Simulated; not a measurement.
Input (CCSD(T)/aug-cc-pV(D+d)Z):
A basis named .json is the Basis Set Exchange file of that set.

Input:
```yaml
crystal:
  periodic: [false, false, false]
  atoms:
    - {symbol: C, position_ang: [1.59577276, 0.60735249, -0.00303790]}
    - {symbol: C, position_ang: [0.14939776, 0.86597711, 0.00265968]}
    - {symbol: S, position_ang: [-0.77340361, -0.76710447, -0.00024781]}
    - {symbol: H, position_ang: [-2.01153521, -0.23982881, 0.00574246]}
    - {symbol: H, position_ang: [-0.16070442, 1.40486001, 0.89644844]}
    - {symbol: H, position_ang: [-0.16656328, 1.41134253, -0.88512502]}
    - {symbol: H, position_ang: [2.12416867, 0.42528553, 0.92200877]}
    - {symbol: H, position_ang: [2.11806883, 0.43203467, -0.93284027]}
basis:
  gaussian:
    orbitals: aug-cc-pV_D+d_Z.json
magnetization: {spin_polarized: true, initial_magnetization: 1}
correlation: {method: ccsd_t, electrons: outside_noble_gas}
output: {forces: true}
```

End of the output:

```
integrals: 0.39 GiB planned
1207 factors; integrals over basis functions are off by at most 1.0e-3 eV
mean field: 0.49 GiB planned
mean field evaluation 1: about -12954.2210 eV, gradient 1.8e1 eV
mean field evaluation 2: about -12954.2211 eV, gradient 1.8e1 eV
mean field evaluation 4: about -12956.4387 eV, gradient 2.6e0 eV
mean field evaluation 8: about -12956.5165 eV, gradient 1.6e-1 eV
mean field evaluation 16: about -12956.5067 eV, gradient 7.5e-1 eV
mean field -12956.51701449 eV, -476.1432180397 hartree, gradient 2.0e-6 eV, S^2 0.765994; 0 other end points of the search recorded, 0 dependent functions left out
7 core orbitals not correlated
reference -12956.51701449 eV, -476.1432180397 hartree; 10, 9 occupied and 106, 107 virtual orbitals, 1207 factors
densities: 2.57 GiB planned
second order -11.36025825 eV of doubles, -0.00000000 eV of singles
coupled cluster: 1.47 GiB planned
cycle   1  -12.26486152 eV  change   -9.0e-1 eV  update   7.8e-2
cycle   2  -12.63160383 eV  change   -3.7e-1 eV  update   2.5e-2
cycle   3  -12.68762633 eV  change   -5.6e-2 eV  update   1.1e-2
cycle   4  -12.68791585 eV  change   -2.9e-4 eV  update   4.0e-3
cycle   5  -12.68793373 eV  change   -1.8e-5 eV  update   1.7e-3
cycle   6  -12.68808857 eV  change   -1.5e-4 eV  update   6.5e-4
cycle   7  -12.68821204 eV  change   -1.2e-4 eV  update   2.7e-4
cycle   8  -12.68824539 eV  change   -3.3e-5 eV  update   1.1e-4
cycle   9  -12.68821942 eV  change    2.6e-5 eV  update   4.7e-5
cycle  10  -12.68821115 eV  change    8.3e-6 eV  update   1.8e-5
cycle  11  -12.68821527 eV  change   -4.1e-6 eV  update   7.2e-6
cycle  12  -12.68821496 eV  change    3.0e-7 eV  update   2.9e-6
cycle  13  -12.68821559 eV  change   -6.3e-7 eV  update   1.2e-6
perturbative correction -0.42951011 eV, -0.0157842054 hartree
the calculation of the forces begins
mean field evaluation 32: about -12956.5170 eV, gradient 1.0e-2 eV
Total energy: -12969.63474019 eV, -476.6252855677 hartree
Atom 0 at     1.595773     0.607352    -0.003038 Å, force     0.296848     0.026869    -0.000878 eV/Å
Atom 1 at     0.149398     0.865977     0.002660 Å, force    -0.534180    -0.253639     0.000834 eV/Å
Atom 2 at    -0.773404    -0.767104    -0.000248 Å, force     0.152566    -0.189898    -0.001193 eV/Å
Atom 3 at    -2.011535    -0.239829     0.005742 Å, force    -0.170891     0.094763     0.000907 eV/Å
Atom 4 at    -0.160704     1.404860     0.896448 Å, force    -0.122661     0.247065     0.404029 eV/Å
Atom 5 at    -0.166563     1.411343    -0.885125 Å, force    -0.125309     0.249996    -0.401405 eV/Å
Atom 6 at     2.124169     0.425286     0.922009 Å, force     0.253279    -0.089199     0.444470 eV/Å
Atom 7 at     2.118069     0.432035    -0.932840 Å, force     0.250348    -0.085956    -0.446763 eV/Å
Dipole moment:     0.013709     0.305858     0.001068 e Å
```

It need not be the lowest isomer of its formula.
